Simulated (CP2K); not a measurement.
# AlSiH5O (SMILES O[SiH2][AlH2]) at GFN1-xTB

What is the vertical singlet–triplet gap of AlSiH5O at GFN1-xTB? 

The results are computed with CP2K 2026.2.

2 further runs of the same task are left out: 2 set aside as unsound or not needed.

## Step 1: The system as given

The species is AlSiH5O (8 atoms), meant as a singlet with charge 0. SMILES: `O[SiH2][AlH2]`. Geometry: a rough force-field guess. This is one conformer, not always the lowest.

Bond lengths: O1–Si2 1.687 Å, Si2–Al3 2.335 Å, O1–H4 1.028 Å, Si2–H5 1.484 Å, Si2–H6 1.483 Å, Al3–H7 1.651 Å, Al3–H8 1.555 Å. Angles: O1–Si2–Al3 106.9°, O1–Si2–H5 109.5°, O1–Si2–H6 111.4°, Al3–Si2–H5 109.6°, Al3–Si2–H6 109.9°, Si2–O1–H4 99.9°, Si2–Al3–H7 117.3°, Si2–Al3–H8 119.7°, H5–Si2–H6 109.4°, H7–Al3–H8 112.3°.

## Step 2: Energy and gradient at GFN1-xTB

File molecule.xyz:

```xyz
8

O     -1.607600    -0.075700    -0.793400
Si    -0.239500     0.679400    -0.158800
Al     1.020300    -0.975700     0.902500
H     -2.063800     0.730800    -1.238500
H      0.553500     1.277500    -1.261900
H     -0.606300     1.736400     0.814200
H      2.631500    -1.045300     0.548800
H      0.404200    -2.384500     1.131200
```

File molecule.inp:

```
&GLOBAL
   PROJECT molecule
   RUN_TYPE ENERGY_FORCE
   PRINT_LEVEL MEDIUM
&END
&FORCE_EVAL
   METHOD QS
   &DFT
      CHARGE 0
      MULTIPLICITY 1
      &QS
         METHOD XTB
         EPS_DEFAULT 1.0E-10
         &XTB
            GFN_TYPE 1
            CHECK_ATOMIC_CHARGES F
         &END
      &END
      &POISSON
         PERIODIC NONE
         POISSON_SOLVER ANALYTIC
      &END
      &SCF
         SCF_GUESS ATOMIC
         EPS_SCF 1.0E-06
         MAX_SCF 50
         &OT ON
            MINIMIZER CG
            PRECONDITIONER FULL_ALL
         &END
         &OUTER_SCF
            EPS_SCF 1.0E-06
            MAX_SCF 5
         &END
      &END
      &PRINT
         &MOMENTS
            PERIODIC F
            REFERENCE COM
            MAX_MOMENT 1
         &END
         &MO_CUBES
            NLUMO 1
            NHOMO -1
            WRITE_CUBE F
         &END
         &HIRSHFELD OFF
         &END
      &END
   &END
   &SUBSYS
      &CELL
         ABC [angstrom] 12.7 12.1 10.4
         PERIODIC NONE
      &END
      &TOPOLOGY
         COORD_FILE_NAME molecule.xyz
         COORD_FILE_FORMAT XYZ
         &CENTER_COORDINATES
         &END
      &END
   &END
   &PRINT
      &FORCES ON
      &END
   &END
&END
```

Command:

```bash
OMP_NUM_THREADS=1 cp2k.psmp -i molecule.inp -o molecule.out
```

What it wrote:

```text
CP2K| version string:                                       CP2K version 2026.2
[...]
 GLOBAL| Method name                                                        CP2K
[...]
 GLOBAL| Run type                                                   ENERGY_FORCE
[...]
                             - Atoms:                                          8
[...]
                             - Spherical basis functions:                     32
[...]
 Number of electrons:                                                         18
[...]
     1 OT CG       0.15E+00    0.0     0.11698382       -10.4458858563 -1.04E+01
[...]
    14 OT CG       0.12E+00    0.0     0.00000039       -10.5646287562 -2.10E-11
  *** SCF run converged in    14 steps ***
[...]
 TB_DIPOLE| Moment [Debye]         -1.35947175       2.86127333      -0.49204467
 TB_DIPOLE| Derivative [a.u.]       0.00000000       0.00000000       0.00000000
[...]
 ENERGY| Total FORCE_EVAL ( QS ) energy [hartree]            -10.564628756170732
 FORCES| Atomic forces [hartree/bohr]
 FORCES|   Atom     x               y               z               |f|
 FORCES|      1 -1.01164627E-03  6.49009186E-02 -1.45197242E-02   6.65129691E-02
 FORCES|      2 -1.60112572E-03 -1.26923853E-02  9.33615689E-03   1.58374264E-02
 FORCES|      3  1.23514137E-02 -5.87717413E-03 -1.56910262E-02   2.08160250E-02
 FORCES|      4  7.22142480E-03 -4.53425735E-02  1.40801387E-02   4.80244548E-02
 FORCES|      5 -7.93507705E-03  4.53954015E-03  2.08340184E-03   9.37621649E-03
 FORCES|      6 -4.99454833E-03  6.18669732E-03 -1.12314952E-02   1.37610763E-02
 FORCES|      7 -6.89497993E-03 -2.93220662E-03  8.17982428E-03   1.10927052E-02
 FORCES|      8  2.86453883E-03 -8.78281653E-03  7.76272384E-03   1.20666205E-02
 FORCES| Sum    -4.33680869E-18  4.78783679E-16  6.07153217E-18
 FORCES| Total atomic force                                       4.78841814E-16
[...]
```

Run time: 0.52 s. Hardware: 1 thread of Arm Neoverse V1, shared host.

## Step 3: The triplet

molecule.xyz is that of step 2.

File molecule.inp:

```
&GLOBAL
  PROJECT molecule
  RUN_TYPE ENERGY_FORCE
  PRINT_LEVEL MEDIUM
&END GLOBAL

&FORCE_EVAL
  METHOD Quickstep
  &DFT
    MULTIPLICITY 3
    UNRESTRICTED_KOHN_SHAM T
    &QS
      METHOD XTB
      EPS_DEFAULT 1.0E-10
      &XTB
        GFN_TYPE 1
        CHECK_ATOMIC_CHARGES F
      &END XTB
    &END QS
    &POISSON
      PERIODIC NONE
      POISSON_SOLVER ANALYTIC
    &END POISSON
    &SCF
      SCF_GUESS ATOMIC
      EPS_SCF 1.0E-06
      MAX_SCF 100
      &DIAGONALIZATION
        ALGORITHM STANDARD
      &END DIAGONALIZATION
      &MIXING
        METHOD BROYDEN_MIXING
        ALPHA 0.3
        NBUFFER 8
      &END MIXING
    &END SCF
    &PRINT
      &MOMENTS
        PERIODIC F
        REFERENCE COM
        MAX_MOMENT 1
      &END MOMENTS
      &MO ON
        ENERGIES T
        OCCUPATION_NUMBERS T
        NDIGITS 6
        &EACH
          QS_SCF 0
        &END EACH
        ADD_LAST NUMERIC
      &END MO
      &HIRSHFELD OFF
      &END HIRSHFELD
    &END PRINT
  &END DFT
  &SUBSYS
    &CELL
      ABC 12.7 12.1 10.4
      PERIODIC NONE
    &END CELL
    &TOPOLOGY
      COORD_FILE_NAME molecule.xyz
      COORD_FILE_FORMAT XYZ
      &CENTER_COORDINATES
      &END CENTER_COORDINATES
    &END TOPOLOGY
  &END SUBSYS
  &PRINT
    &FORCES ON
    &END FORCES
  &END PRINT
&END FORCE_EVAL
```

Command:

```bash
OMP_NUM_THREADS=1 cp2k.psmp -i molecule.inp > molecule.out 2>&1
```

What it wrote:

```text
CP2K| version string:                                       CP2K version 2026.2
[...]
 GLOBAL| Method name                                                        CP2K
[...]
 GLOBAL| Run type                                                   ENERGY_FORCE
[...]
                             - Atoms:                                          8
[...]
                             - Spherical basis functions:                     32
[...]
 Number of electrons:                                                         10
[...]
     1 NoMix/Diag. 0.30E+00    0.0     0.41122840       -10.3029432943 -1.03E+01
[...]
    67 Broy./Diag. 0.30E+00    0.0     0.00000078       -10.4100579520  1.23E-07
  *** SCF run converged in    67 steps ***
[...]
 TB_DIPOLE| Moment [Debye]         -0.72894233       2.69995576      -0.20761902
 TB_DIPOLE| Derivative [a.u.]       0.00000000       0.00000000       0.00000000
[...]
 ENERGY| Total FORCE_EVAL ( QS ) energy [hartree]            -10.410057943109120
 FORCES| Atomic forces [hartree/bohr]
 FORCES|   Atom     x               y               z               |f|
 FORCES|      1 -2.10796700E-02  5.89370406E-02 -1.79712732E-02   6.51221461E-02
 FORCES|      2  5.59488383E-03 -2.51484818E-02 -2.19166747E-02   3.38243920E-02
 FORCES|      3  2.81087432E-02  4.74193253E-03  3.29637513E-02   4.35797690E-02
 FORCES|      4  5.52859327E-04 -3.86667544E-02  1.30377994E-02   4.08094078E-02
 FORCES|      5  1.09276080E-03  7.97459809E-03  9.74509472E-03   1.26394308E-02
 FORCES|      6 -3.21790607E-04 -5.64763087E-03 -3.01986703E-03   6.41240053E-03
 FORCES|      7 -4.66952601E-03  1.50424705E-03 -7.66854945E-03   9.10350938E-03
 FORCES|      8 -9.27826053E-03 -3.69495123E-03 -5.17028101E-03   1.12459143E-02
 FORCES| Sum     1.90819582E-17  2.34187669E-17 -2.60208521E-18
 FORCES| Total atomic force                                       3.03204654E-17
[...]
```

Run time: 0.46 s. Hardware: 1 thread of Arm Neoverse V1, shared host.

## Step 4: Summary of results

At GFN1-xTB:

```
                                          quantity         value
                             singlet: total energy  -10.56463 Eh
singlet: dipole moment (from atomic charges alone)        3.21 D
                              singlet: HOMO energy     -10.44 eV
                        singlet: dispersion energy  -5.21 kJ/mol
                 singlet: largest force on an atom    3.420 eV/Å
                             triplet: total energy  -10.41006 Eh
triplet: dipole moment (from atomic charges alone)        2.80 D
       triplet: HOMO energy (highest over α and β)      -5.98 eV
                        triplet: dispersion energy  -5.21 kJ/mol
                 triplet: largest force on an atom    3.349 eV/Å
  vertical energy of the triplet above the singlet      4.206 eV
```

In words: The method runs without spin polarisation, so open shells lack the exchange term that lowers high spin: such gaps come out too high and can have the wrong sign. The largest force (singlet) is 3.42 eV/Å: the shape isn't a stationary point for this species at this level. At this shape the triplet lies 4.21 eV (97 kcal/mol) above the singlet. The dipole (singlet) comes from point charges on the atoms alone, without atomic dipoles, so it is partial. The dipole (triplet) comes from point charges on the atoms alone, without atomic dipoles, so it is partial.
